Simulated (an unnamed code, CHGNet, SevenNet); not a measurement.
**How the lattice parameter a of HgS (P3₂21, No. 154) moves with the method**

The table lists no measured value.

| level (code) | value (Å) |
|---|---|
| CHGNet 0.3.0 | 4.498 |
| SevenNet-0 | 4.394 |
| SevenNet-l3i5 | 4.415 |
| LDA (unnamed code) | 4.036 |
| PBE (unnamed code) | 4.464 |
| PBE+SOC (unnamed code) | 4.487 |
| PBEsol (unnamed code) | 4.139 |
| PBEsol+SOC (unnamed code) | 4.139 |
| PBE-D3(BJ) (unnamed code) | 4.162 |
| PBE-D4 (unnamed code) | 4.165 |
| HSE06 (unnamed code) | 4.406 |

Density-functional levels without +SOC have no spin–orbit coupling. PBE, PBE+SOC, HSE06: the cell's volume (not a itself) is over a tenth larger than the published one. Cinnabar consists of Hg–S chains held together partly by dispersion, which these levels lack: with D3(BJ) or D4 added to PBE, a falls to about 4.16 Å. Cutoffs and k meshes differ between the levels. The unnamed code's density-functional and Hartree–Fock values are scalar-relativistic unless marked +SOC, with PAW data made under PBE.

Machine-learned potentials (CHGNet 0.3.0, SevenNet-0, SevenNet-l3i5) are trained on DFT data: a solid inside that data is no test of them.

The unnamed code is a program for electronic structure.
